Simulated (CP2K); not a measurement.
**UHF/3-21G run of N2H3 (hydrazinyl radical)**

Aim: the energy change on altering one bond length of N2H3 (hydrazinyl radical) at UHF/3-21G, from 2 runs. 

The results are computed with CP2K 2026.2.

1 further run of the same task is left out (it didn't finish).

**1. The system as given**

N2H3: 5 atoms, total charge 0, spin state doublet. As SMILES, `[NH]N`. Geometry: relaxed at PBE0-D4/def2-TZVP. This is one conformer, not always the lowest.

Bond lengths: N1–N2 1.338 Å, N1–H3 1.021 Å, N2–H4 1.008 Å, N2–H5 1.012 Å. Angles: N1–N2–H4 113.9°, N1–N2–H5 120.9°, N2–N1–H3 106.1°, H4–N2–H5 114.6°.

**2. A single-point energy at UHF/3-21G**

Contents of molecule.inp:

```
&global
   project molecule
   run_type ENERGY
   print_level MEDIUM
&end global

&force_eval
   method Quickstep
   &dft
      basis_set_file_name ./3_21g.basis
      potential_file_name POTENTIAL
      multiplicity 2
      uks T
      &qs
         method GAPW
         eps_default 1.0E-10
      &end qs
      &mgrid
         cutoff 280
         rel_cutoff 50
         ngrids 4
      &end mgrid
      &poisson
         periodic NONE
         poisson_solver MULTIPOLE
      &end poisson
      &scf
         scf_guess ATOMIC
         eps_scf 1.0E-06
         max_scf 50
         &ot
            minimizer DIIS
            preconditioner FULL_ALL
         &end ot
         &outer_scf
            eps_scf 1.0E-06
            max_scf 8
         &end outer_scf
      &end scf
      &xc
         &xc_functional NONE
         &end xc_functional
         &hf
            fraction 1
            &screening
               eps_schwarz 1.0E-10
            &end screening
            &memory
               max_memory 1050
            &end memory
         &end hf
      &end xc
      &print
         &moments
            periodic F
            reference COM
            max_moment 1
         &end moments
         &mo_cubes
            nlumo 3
            nhomo -1
            write_cube F
         &end mo_cubes
         &lowdin ON
         &end lowdin
         &hirshfeld OFF
         &end hirshfeld
         &mo_molden ON
            ndigits 8
            nlumo 3
         &end mo_molden
      &end print
   &end dft
   &subsys
      &cell
         abc 8.8 8.9 8.5
         periodic NONE
      &end cell
      &coord
         N      4.347955     3.636885     4.618420
         N      4.406895     4.690545     3.795930
         H      5.295395     3.503485     4.975650
         H      3.504605     5.047235     3.524350
         H      5.122915     5.396515     3.907550
      &end coord
      &kind N
         basis_set 3-21G
         potential ALL
         lebedev_grid 194
         radial_grid 100
      &end kind
      &kind H
         basis_set 3-21G
         potential ALL
         lebedev_grid 194
         radial_grid 100
      &end kind
   &end subsys
&end force_eval
```

Started as:

```sh
$ OMP_NUM_THREADS=1 cp2k.psmp -i molecule.inp -o molecule.out
```

Log:

```text
CP2K| version string:                                       CP2K version 2026.2
[...]
 GLOBAL| Method name                                                        CP2K
[...]
 GLOBAL| Run type                                                         ENERGY
[...]
 DFT| Spin unrestricted (spin-polarized) Kohn-Sham calculation               UKS
 DFT| Multiplicity                                                             2
[...]
 DFT| Charge                                                                   0
[...]
 QS| Method:                                                                GAPW
[...]
 QS| Density cutoff [a.u.]:                                                140.0
[...]
 QS| Relative density cutoff [a.u.]:                                        25.0
[...]
                             - Atoms:                                          5
[...]
                             - Spherical basis functions:                     24
[...]
 Number of electrons:                                                          9
[...]
     1 OT DIIS     0.15E+00    0.3     0.15277539      -106.7830945491 -1.07E+02
[...]
    45 OT DIIS     0.15E+00    0.4     0.00000092      -109.9458331590 -1.53E-09
  *** SCF run converged in    45 steps ***
[...]
  Overlap energy of the core charge distribution:               0.00000058188661
  Self energy of the core charge distribution:                -99.83057536297737
  Core Hamiltonian energy:                                    -12.71206953782983
  Hartree energy:                                              33.50006295181166
  Exchange-correlation energy:                                  0.00000000000000
  Hartree-Fock Exchange energy:                               -14.25162471453175
[...]
                     Mulliken Population Analysis
 #  Atom  Element  Kind  Atomic population (alpha,beta) Net charge  Spin moment
       1     N        1         4.132697     3.177423    -0.310120     0.955274
       2     N        1         3.886585     3.751674    -0.638259     0.134912
       3     H        2         0.325426     0.394202     0.280372    -0.068776
       4     H        2         0.319185     0.332762     0.348053    -0.013576
       5     H        2         0.336106     0.343940     0.319954    -0.007834
 # Total charge and spin        9.000000     8.000000    -0.000000     1.000000
[...]
  Dipole moment [Debye]
    X=  0.1319104E+01 Y=  0.2268283E+01 Z=  0.1140363E+00  Total=      2.6264328
[...]
 HOMO - LUMO gap [eV] :   16.955085
 ENERGY| Total FORCE_EVAL ( QS ) energy [hartree]           -109.945833158955480
[...]
```

Wall time 17 s (1 thread of Arm Neoverse V1, shared host); peak memory 0.4 GiB.

**3. The distorted shape**

Contents of molecule.inp:

```
&GLOBAL
 PROJECT molecule
 RUN_TYPE ENERGY
 PRINT_LEVEL MEDIUM
&END GLOBAL

&FORCE_EVAL
 METHOD QUICKSTEP
 &DFT
  BASIS_SET_FILE_NAME ./3_21g.basis
  POTENTIAL_FILE_NAME POTENTIAL
  MULTIPLICITY 2
  UKS T
  ! Quickstep
  &QS
   METHOD GAPW
   EPS_DEFAULT 1.0E-10
  &END QS
  ! real-space grids
  &MGRID
   CUTOFF 280
   REL_CUTOFF 50
   NGRIDS 4
  &END MGRID
  ! isolated system
  &POISSON
   PERIODIC NONE
   POISSON_SOLVER MULTIPOLE
  &END POISSON
  ! SCF settings
  &SCF
   SCF_GUESS ATOMIC
   EPS_SCF 1.0E-07
   MAX_SCF 100
   ADDED_MOS 10
   &DIAGONALIZATION
    ALGORITHM STANDARD
   &END DIAGONALIZATION
   &MIXING
    METHOD DIRECT_P_MIXING
    ALPHA 0.4
   &END MIXING
  &END SCF
  &XC
   &XC_FUNCTIONAL NONE
   &END XC_FUNCTIONAL
   ! exact exchange
   &HF
    FRACTION 1
    &SCREENING
     EPS_SCHWARZ 1.0E-10
    &END SCREENING
    &MEMORY
     MAX_MEMORY 1050
    &END MEMORY
   &END HF
  &END XC
  &PRINT
   &MOMENTS
    PERIODIC F
    REFERENCE COM
    MAX_MOMENT 1
   &END MOMENTS
   &MO ON
    ENERGIES T
    OCCUPATION_NUMBERS T
    NDIGITS 6
    &EACH
     QS_SCF 0
    &END EACH
    ADD_LAST NUMERIC
   &END MO
   &LOWDIN ON
   &END LOWDIN
   &HIRSHFELD OFF
   &END HIRSHFELD
  &END PRINT
 &END DFT
 ! atoms, cell and kinds
 &SUBSYS
  &CELL
   ABC 8.8 9.2 8.7
   PERIODIC NONE
  &END CELL
  &COORD
   N      4.339113     3.628820     4.841806
   N      4.415737     4.998610     3.772544
   H      5.286553     3.495420     5.199036
   H      3.513447     5.355299     3.500964
   H      5.131757     5.704579     3.884164
  &END COORD
  &KIND N
   BASIS_SET 3-21G
   POTENTIAL ALL
   LEBEDEV_GRID 194
   RADIAL_GRID 100
  &END KIND
  &KIND H
   BASIS_SET 3-21G
   POTENTIAL ALL
   LEBEDEV_GRID 194
   RADIAL_GRID 100
  &END KIND
 &END SUBSYS
&END FORCE_EVAL
```

Started as:

```sh
$ OMP_NUM_THREADS=1 cp2k.psmp -i molecule.inp -o molecule.out
```

Log:

```text
CP2K| version string:                                       CP2K version 2026.2
[...]
 GLOBAL| Method name                                                        CP2K
[...]
 GLOBAL| Run type                                                         ENERGY
[...]
 DFT| Spin unrestricted (spin-polarized) Kohn-Sham calculation               UKS
 DFT| Multiplicity                                                             2
[...]
 DFT| Charge                                                                   0
[...]
 QS| Method:                                                                GAPW
[...]
 QS| Density cutoff [a.u.]:                                                140.0
[...]
 QS| Relative density cutoff [a.u.]:                                        25.0
[...]
                             - Atoms:                                          5
[...]
                             - Spherical basis functions:                     24
[...]
 Number of electrons:                                                          9
[...]
     1 P_Mix/Diag. 0.40E+00    0.3     0.26372036      -109.7257570221 -1.10E+02
[...]
    31 DIIS/Diag.  0.19E-06    0.3     0.00000010      -109.9024890985 -7.39E-13
  *** SCF run converged in    31 steps ***
[...]
  Overlap energy of the core charge distribution:               0.00000056966464
  Self energy of the core charge distribution:                -99.83057536297737
  Core Hamiltonian energy:                                    -13.19688956352070
  Hartree energy:                                              34.16221473967779
  Exchange-correlation energy:                                  0.00000000000000
  Hartree-Fock Exchange energy:                               -14.12922511978693
[...]
  Ideal and single determinant S**2 :                    0.750000       0.899724
[...]
                     Mulliken Population Analysis
 #  Atom  Element  Kind  Atomic population (alpha,beta) Net charge  Spin moment
       1     N        1         4.353871     2.894393    -0.248264     1.459477
       2     N        1         3.647752     4.030830    -0.678582    -0.383078
       3     H        2         0.307417     0.400369     0.292213    -0.092952
       4     H        2         0.342348     0.330361     0.327290     0.011987
       5     H        2         0.348611     0.344046     0.307343     0.004565
 # Total charge and spin        9.000000     8.000000     0.000000     1.000000
[...]
  Dipole moment [Debye]
    X=  0.1302596E+01 Y=  0.1617579E+01 Z=  0.7309207E+00  Total=      2.2017183
 ENERGY| Total FORCE_EVAL ( QS ) energy [hartree]           -109.902489098453913
[...]
```

Wall time 11 s (1 thread of Arm Neoverse V1, shared host); peak memory 0.42 GiB.

**4. Summary of results**

At UHF/3-21G:

| quantity | value |
| --- | --- |
| first shape: total energy | -109.94583 Eh |
| first shape: dipole moment | 2.63 D |
| first shape: HOMO energy (highest over α and β) | -9.28 eV |
| first shape: LUMO energy (lowest over α and β) | 5.92 eV |
| first shape: ⟨S²⟩ | 0.758 |
| distorted shape: total energy | -109.90249 Eh |
| distorted shape: dipole moment | 2.20 D |
| distorted shape: HOMO energy (highest over α and β) | -10.04 eV |
| distorted shape: LUMO energy (lowest over α and β) | 5.08 eV |
| distorted shape: ⟨S²⟩ | 0.900 |
| energy change with the N1–N2 bond stretched from 1.338 to 1.739 Å | 1.179 eV |

With the N1–N2 bond stretched from 1.338 to 1.739 Å the energy rises by 1.18 eV (114 kJ/mol). The first shape isn't relaxed at this level, so the change isn't measured from a minimum. ⟨S²⟩ (distorted shape) is 0.90 where a pure doublet has 0.75: the reference is spin-contaminated.
